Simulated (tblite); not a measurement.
A geometry optimisation, step by step.

Compound: C4H8P2.
SMILES with atom numbers: `[PH2:1][P:2]1[CH2:3][CH:4]=[CH:5][CH2:6]1` (hydrogens: H7, H8 on P1; H9, H10 on C3; H11 on C4; H12 on C5; H13, H14 on C6)

Computed with GFN2-xTB (tblite), gas phase: L-BFGS steps from a force-field or distance-geometry start until the largest atomic force falls under 0.01 eV/Å. 10 of its 147 geometries are shown.

Step 0: E = -480.0375 eV, largest atomic force 3.467 eV/Å
```
atom  x, y, z in Å  |  force x, y, z in eV/Å
P1      1.945    1.032    0.945   -0.640   0.155  -0.676
P2      0.756    0.662   -1.008    3.251   1.200  -0.089
C3     -0.830    1.325   -0.421   -0.762  -0.262   0.019
C4     -1.418    0.121    0.196   -0.509  -1.669   0.807
C5     -0.801   -1.063    0.058   -1.147   0.423   0.497
C6      0.447   -1.126   -0.749   -0.573  -0.113   0.622
H7      1.175    0.222    1.813    0.285  -0.047  -0.339
H8      2.977    0.095    0.752   -0.450  -0.001  -0.068
H9     -0.748    2.153    0.285    0.173   0.056  -0.059
H10    -1.470    1.648   -1.258    0.218   0.094   0.047
H11    -2.344    0.195    0.766    0.181   0.041  -0.152
H12    -1.205   -1.975    0.484    0.019   0.116  -0.035
H13     0.261   -1.639   -1.683    0.039  -0.175  -0.368
H14     1.255   -1.650   -0.217   -0.084   0.181  -0.205
```

Step 16: E = -480.4601 eV, largest atomic force 0.052 eV/Å
```
atom  x, y, z in Å  |  force x, y, z in eV/Å
P1      1.910    1.095    0.944    0.007   0.024   0.019
P2      0.905    0.697   -0.953    0.000   0.009   0.027
C3     -0.794    1.263   -0.404   -0.032   0.010   0.009
C4     -1.447    0.081    0.241    0.017  -0.016  -0.003
C5     -0.849   -1.087    0.089    0.000   0.007  -0.004
C6      0.416   -1.098   -0.709   -0.006  -0.030  -0.014
H7      1.172    0.201    1.721    0.037  -0.033  -0.017
H8      2.903    0.153    0.683    0.005   0.031   0.028
H9     -0.713    2.116    0.277    0.008   0.018  -0.007
H10    -1.370    1.592   -1.274   -0.009  -0.001  -0.019
H11    -2.373    0.220    0.776    0.008   0.008  -0.006
H12    -1.225   -2.018    0.485   -0.011   0.003   0.009
H13     0.249   -1.552   -1.690   -0.020  -0.016  -0.017
H14     1.216   -1.664   -0.224   -0.003  -0.015  -0.004
```

Step 32: E = -480.4709 eV, largest atomic force 0.047 eV/Å
```
atom  x, y, z in Å  |  force x, y, z in eV/Å
P1      1.852    1.097    1.014   -0.005   0.002   0.016
P2      0.921    0.674   -0.916    0.014   0.007  -0.019
C3     -0.788    1.253   -0.425   -0.017   0.021   0.011
C4     -1.450    0.091    0.247    0.005  -0.006  -0.035
C5     -0.869   -1.087    0.099   -0.024   0.027  -0.010
C6      0.384   -1.114   -0.719   -0.010  -0.017   0.030
H7      1.287    0.042    1.726    0.014  -0.035   0.013
H8      3.005    0.370    0.729   -0.031  -0.007  -0.035
H9     -0.720    2.132    0.222   -0.010   0.024   0.010
H10    -1.348    1.547   -1.320   -0.006  -0.010  -0.004
H11    -2.371    0.250    0.787    0.017  -0.002  -0.006
H12    -1.258   -2.009    0.503    0.021   0.003   0.004
H13     0.182   -1.525   -1.714    0.017   0.004   0.028
H14     1.173   -1.722   -0.269    0.014  -0.010  -0.004
```

Step 49: E = -480.4757 eV, largest atomic force 0.031 eV/Å
```
atom  x, y, z in Å  |  force x, y, z in eV/Å
P1      1.800    1.042    1.094    0.004   0.011   0.011
P2      0.928    0.672   -0.872    0.005   0.014  -0.027
C3     -0.796    1.258   -0.450   -0.014  -0.004   0.006
C4     -1.463    0.109    0.239   -0.001  -0.010   0.000
C5     -0.884   -1.072    0.111   -0.003   0.015   0.006
C6      0.370   -1.110   -0.706    0.000  -0.012   0.006
H7      1.436   -0.156    1.706    0.002  -0.009  -0.007
H8      3.038    0.535    0.710    0.008  -0.001   0.000
H9     -0.756    2.161    0.166   -0.004  -0.008   0.006
H10    -1.332    1.510   -1.372    0.002   0.005   0.001
H11    -2.383    0.274    0.777   -0.009   0.019  -0.001
H12    -1.270   -1.985    0.536    0.004  -0.006  -0.018
H13     0.162   -1.501   -1.708   -0.003  -0.009   0.007
H14     1.151   -1.738   -0.269    0.008  -0.004   0.010
```

Step 65: E = -480.4765 eV, largest atomic force 0.027 eV/Å
```
atom  x, y, z in Å  |  force x, y, z in eV/Å
P1      1.802    1.038    1.091   -0.013   0.000   0.010
P2      0.925    0.672   -0.876   -0.003  -0.001   0.006
C3     -0.798    1.261   -0.445   -0.004   0.001  -0.006
C4     -1.470    0.109    0.234    0.002   0.002  -0.002
C5     -0.890   -1.071    0.108   -0.004   0.001   0.004
C6      0.371   -1.112   -0.698   -0.007   0.000   0.006
H7      1.451   -0.173    1.688    0.020   0.017  -0.007
H8      3.046    0.552    0.699    0.005  -0.009   0.000
H9     -0.754    2.157    0.179    0.004  -0.008   0.003
H10    -1.333    1.524   -1.364   -0.004   0.004  -0.004
H11    -2.395    0.277    0.764    0.004  -0.002  -0.004
H12    -1.282   -1.987    0.522    0.001  -0.005  -0.005
H13     0.174   -1.520   -1.695    0.006   0.005   0.003
H14     1.153   -1.728   -0.244   -0.008  -0.007  -0.003
```

Step 81: E = -480.4719 eV, largest atomic force 0.522 eV/Å
```
atom  x, y, z in Å  |  force x, y, z in eV/Å
P1      1.774    0.984    1.170    0.351  -0.386  -0.011
P2      0.931    0.623   -0.814   -0.006   0.009  -0.010
C3     -0.792    1.255   -0.444   -0.014  -0.003  -0.013
C4     -1.526    0.117    0.194    0.011   0.010   0.009
C5     -0.968   -1.076    0.089    0.013  -0.011  -0.001
C6      0.326   -1.146   -0.660    0.005   0.016   0.023
H7      1.822   -0.360    1.609   -0.009   0.344  -0.131
H8      3.102    0.919    0.687   -0.369   0.029   0.136
H9     -0.751    2.142    0.195    0.015  -0.005  -0.002
H10    -1.284    1.545   -1.379    0.009   0.006  -0.008
H11    -2.472    0.308    0.677    0.026  -0.017   0.000
H12    -1.395   -1.986    0.480   -0.024   0.004  -0.005
H13     0.166   -1.542   -1.669   -0.002  -0.007   0.038
H14     1.067   -1.785   -0.171   -0.006   0.012  -0.027
```

Step 97: E = -480.4813 eV, largest atomic force 0.066 eV/Å
```
atom  x, y, z in Å  |  force x, y, z in eV/Å
P1      1.782    0.971    1.175    0.015  -0.054   0.003
P2      0.931    0.620   -0.808    0.006  -0.023  -0.005
C3     -0.791    1.255   -0.440    0.005  -0.003  -0.002
C4     -1.531    0.118    0.190   -0.001   0.001  -0.012
C5     -0.977   -1.077    0.088    0.007   0.006   0.008
C6      0.323   -1.147   -0.651   -0.001  -0.018   0.002
H7      1.865   -0.360    1.588    0.005   0.043  -0.039
H8      3.089    0.950    0.686   -0.060   0.009   0.027
H9     -0.747    2.138    0.203    0.006   0.006  -0.012
H10    -1.273    1.550   -1.379   -0.009   0.011   0.017
H11    -2.483    0.305    0.662    0.015   0.008   0.011
H12    -1.416   -1.985    0.470    0.009   0.003  -0.004
H13     0.165   -1.550   -1.657   -0.002   0.010  -0.013
H14     1.063   -1.787   -0.164    0.004   0.002   0.020
```

Step 114: E = -480.5262 eV, largest atomic force 0.755 eV/Å
```
atom  x, y, z in Å  |  force x, y, z in eV/Å
P1      1.750    0.733    1.282    0.673  -0.230  -0.252
P2      0.957    0.489   -0.737   -0.014   0.106   0.016
C3     -0.733    1.242   -0.423   -0.011   0.014  -0.008
C4     -1.587    0.142    0.124   -0.002   0.065   0.048
C5     -1.097   -1.081    0.060   -0.001  -0.061  -0.039
C6      0.251   -1.235   -0.570    0.005   0.063  -0.011
H7      2.564   -0.435    1.182   -0.291   0.431   0.037
H8      2.825    1.544    0.824   -0.424  -0.221   0.195
H9     -0.653    2.097    0.255    0.015  -0.028   0.047
H10    -1.158    1.621   -1.358    0.038  -0.032  -0.059
H11    -2.563    0.379    0.519    0.032   0.024   0.005
H12    -1.625   -1.966    0.380    0.002   0.007   0.042
H13     0.146   -1.648   -1.580    0.045  -0.109   0.063
H14     0.922   -1.881    0.004   -0.066  -0.027  -0.084
```

Step 130: E = -480.5903 eV, largest atomic force 0.062 eV/Å
```
atom  x, y, z in Å  |  force x, y, z in eV/Å
P1      1.661    0.513    1.309    0.060  -0.014  -0.006
P2      0.997    0.416   -0.759    0.020  -0.011  -0.018
C3     -0.656    1.234   -0.461   -0.016  -0.009   0.026
C4     -1.519    0.179    0.157   -0.017  -0.021  -0.008
C5     -1.086   -1.067    0.076   -0.016   0.035   0.006
C6      0.218   -1.280   -0.625   -0.018   0.010  -0.011
H7      2.787   -0.265    1.035    0.016   0.030   0.026
H8      2.368    1.699    1.108   -0.021  -0.031  -0.007
H9     -0.538    2.106    0.188    0.000   0.017  -0.008
H10    -1.081    1.583   -1.409    0.006  -0.019   0.008
H11    -2.452    0.464    0.615   -0.023   0.011  -0.007
H12    -1.630   -1.919    0.452    0.010  -0.020   0.012
H13     0.048   -1.693   -1.626    0.028   0.009  -0.020
H14     0.881   -1.970   -0.096   -0.030   0.014   0.008
```

Step 146: E = -480.5948 eV, largest atomic force 0.006 eV/Å
```
atom  x, y, z in Å  |  force x, y, z in eV/Å
P1      1.705    0.475    1.308    0.001   0.000  -0.002
P2      1.005    0.384   -0.750   -0.006  -0.002   0.000
C3     -0.636    1.226   -0.444   -0.004   0.001  -0.001
C4     -1.529    0.181    0.147    0.002   0.000   0.001
C5     -1.116   -1.071    0.060    0.000   0.003  -0.003
C6      0.199   -1.299   -0.618    0.002  -0.002  -0.001
H7      2.903   -0.166    0.994    0.002   0.000   0.002
H8      2.276    1.734    1.124    0.000  -0.001   0.001
H9     -0.510    2.092    0.213   -0.001  -0.004   0.004
H10    -1.045    1.592   -1.392    0.002  -0.001  -0.004
H11    -2.467    0.480    0.588    0.001   0.000  -0.001
H12    -1.675   -1.920    0.420    0.002   0.003   0.001
H13     0.051   -1.715   -1.620   -0.004   0.002  -0.002
H14     0.840   -1.993   -0.067    0.003   0.001   0.005
```

**Question.** Summarise the path.

**Answer.** The energy falls by 53.76 kJ/mol from step 0 to step 146; nine tenths of that is first reached at step 115. It rises by more than 0.2 meV at steps 81, 84, 87, 90, 93, 96, 99 and 102 and others. The largest force goes from 3.467 to 0.006 eV/Å. Among the bonds P1–P2 changes most, from 2.316 to 2.175 Å; the atoms move by 0.798 Å rms after alignment.

**Question.** Follow the three bonds and two angles with the largest change from start to end.

**Answer.** 
```json
{"step": "0", "E above end (kJ/mol)": "53.76", "largest force (eV/Å)": "3.467", "P1–P2 (Å)": "2.316", "P2–C3 (Å)": "1.817", "P2–C6 (Å)": "1.833", "C3–P2–C6 (°)": "99.4", "P2–P1–H8 (°)": "98.9"}
{"step": "6", "E above end (kJ/mol)": "16.10", "largest force (eV/Å)": "0.308", "P1–P2 (Å)": "2.186", "P2–C3 (Å)": "1.879", "P2–C6 (Å)": "1.873", "C3–P2–C6 (°)": "91.5", "P2–P1–H8 (°)": "95.3"}
{"step": "13", "E above end (kJ/mol)": "13.17", "largest force (eV/Å)": "0.066", "P1–P2 (Å)": "2.182", "P2–C3 (Å)": "1.872", "P2–C6 (Å)": "1.876", "C3–P2–C6 (°)": "91.1", "P2–P1–H8 (°)": "92.7"}
{"step": "19", "E above end (kJ/mol)": "12.88", "largest force (eV/Å)": "0.078", "P1–P2 (Å)": "2.185", "P2–C3 (Å)": "1.875", "P2–C6 (Å)": "1.880", "C3–P2–C6 (°)": "90.8", "P2–P1–H8 (°)": "92.3"}
{"step": "25", "E above end (kJ/mol)": "12.39", "largest force (eV/Å)": "0.141", "P1–P2 (Å)": "2.181", "P2–C3 (Å)": "1.872", "P2–C6 (Å)": "1.877", "C3–P2–C6 (°)": "90.8", "P2–P1–H8 (°)": "93.4"}
{"step": "32", "E above end (kJ/mol)": "11.95", "largest force (eV/Å)": "0.047", "P1–P2 (Å)": "2.184", "P2–C3 (Å)": "1.871", "P2–C6 (Å)": "1.877", "C3–P2–C6 (°)": "90.4", "P2–P1–H8 (°)": "94.1"}
{"step": "38", "E above end (kJ/mol)": "11.76", "largest force (eV/Å)": "0.055", "P1–P2 (Å)": "2.183", "P2–C3 (Å)": "1.872", "P2–C6 (Å)": "1.878", "C3–P2–C6 (°)": "90.4", "P2–P1–H8 (°)": "92.8"}
{"step": "44", "E above end (kJ/mol)": "11.58", "largest force (eV/Å)": "0.058", "P1–P2 (Å)": "2.185", "P2–C3 (Å)": "1.871", "P2–C6 (Å)": "1.878", "C3–P2–C6 (°)": "90.3", "P2–P1–H8 (°)": "92.4"}
{"step": "51", "E above end (kJ/mol)": "11.47", "largest force (eV/Å)": "0.021", "P1–P2 (Å)": "2.184", "P2–C3 (Å)": "1.870", "P2–C6 (Å)": "1.875", "C3–P2–C6 (°)": "90.2", "P2–P1–H8 (°)": "92.6"}
{"step": "57", "E above end (kJ/mol)": "11.45", "largest force (eV/Å)": "0.011", "P1–P2 (Å)": "2.184", "P2–C3 (Å)": "1.871", "P2–C6 (Å)": "1.875", "C3–P2–C6 (°)": "90.2", "P2–P1–H8 (°)": "92.7"}
{"step": "63", "E above end (kJ/mol)": "11.42", "largest force (eV/Å)": "0.018", "P1–P2 (Å)": "2.184", "P2–C3 (Å)": "1.871", "P2–C6 (Å)": "1.877", "C3–P2–C6 (°)": "90.3", "P2–P1–H8 (°)": "92.7"}
{"step": "70", "E above end (kJ/mol)": "11.39", "largest force (eV/Å)": "0.027", "P1–P2 (Å)": "2.185", "P2–C3 (Å)": "1.871", "P2–C6 (Å)": "1.876", "C3–P2–C6 (°)": "90.4", "P2–P1–H8 (°)": "92.6"}
{"step": "76", "E above end (kJ/mol)": "11.33", "largest force (eV/Å)": "0.029", "P1–P2 (Å)": "2.184", "P2–C3 (Å)": "1.871", "P2–C6 (Å)": "1.875", "C3–P2–C6 (°)": "90.4", "P2–P1–H8 (°)": "92.8"}
{"step": "83", "E above end (kJ/mol)": "11.22", "largest force (eV/Å)": "0.032", "P1–P2 (Å)": "2.185", "P2–C3 (Å)": "1.871", "P2–C6 (Å)": "1.875", "C3–P2–C6 (°)": "90.3", "P2–P1–H8 (°)": "92.7"}
{"step": "89", "E above end (kJ/mol)": "11.11", "largest force (eV/Å)": "0.031", "P1–P2 (Å)": "2.186", "P2–C3 (Å)": "1.871", "P2–C6 (Å)": "1.875", "C3–P2–C6 (°)": "90.3", "P2–P1–H8 (°)": "92.6"}
{"step": "95", "E above end (kJ/mol)": "11.00", "largest force (eV/Å)": "0.060", "P1–P2 (Å)": "2.186", "P2–C3 (Å)": "1.871", "P2–C6 (Å)": "1.875", "C3–P2–C6 (°)": "90.3", "P2–P1–H8 (°)": "92.6"}
{"step": "102", "E above end (kJ/mol)": "11.13", "largest force (eV/Å)": "0.511", "P1–P2 (Å)": "2.188", "P2–C3 (Å)": "1.873", "P2–C6 (Å)": "1.874", "C3–P2–C6 (°)": "90.4", "P2–P1–H8 (°)": "92.3"}
{"step": "108", "E above end (kJ/mol)": "10.25", "largest force (eV/Å)": "0.556", "P1–P2 (Å)": "2.187", "P2–C3 (Å)": "1.874", "P2–C6 (Å)": "1.873", "C3–P2–C6 (°)": "90.5", "P2–P1–H8 (°)": "92.2"}
{"step": "114", "E above end (kJ/mol)": "6.61", "largest force (eV/Å)": "0.755", "P1–P2 (Å)": "2.183", "P2–C3 (Å)": "1.876", "P2–C6 (Å)": "1.870", "C3–P2–C6 (°)": "90.9", "P2–P1–H8 (°)": "92.3"}
{"step": "121", "E above end (kJ/mol)": "1.35", "largest force (eV/Å)": "0.091", "P1–P2 (Å)": "2.176", "P2–C3 (Å)": "1.869", "P2–C6 (Å)": "1.871", "C3–P2–C6 (°)": "90.7", "P2–P1–H8 (°)": "92.7"}
{"step": "127", "E above end (kJ/mol)": "0.60", "largest force (eV/Å)": "0.079", "P1–P2 (Å)": "2.176", "P2–C3 (Å)": "1.871", "P2–C6 (Å)": "1.870", "C3–P2–C6 (°)": "90.8", "P2–P1–H8 (°)": "93.3"}
{"step": "133", "E above end (kJ/mol)": "0.24", "largest force (eV/Å)": "0.119", "P1–P2 (Å)": "2.175", "P2–C3 (Å)": "1.870", "P2–C6 (Å)": "1.871", "C3–P2–C6 (°)": "90.9", "P2–P1–H8 (°)": "92.5"}
{"step": "140", "E above end (kJ/mol)": "0.02", "largest force (eV/Å)": "0.019", "P1–P2 (Å)": "2.175", "P2–C3 (Å)": "1.870", "P2–C6 (Å)": "1.871", "C3–P2–C6 (°)": "90.9", "P2–P1–H8 (°)": "92.7"}
{"step": "146", "E above end (kJ/mol)": "0.00", "largest force (eV/Å)": "0.006", "P1–P2 (Å)": "2.175", "P2–C3 (Å)": "1.870", "P2–C6 (Å)": "1.870", "C3–P2–C6 (°)": "90.9", "P2–P1–H8 (°)": "92.5"}
```

What follows is the cost of the whole relaxation. The run took 0.71 s on one thread, Arm Neoverse V2 (aarch64) (shared host).
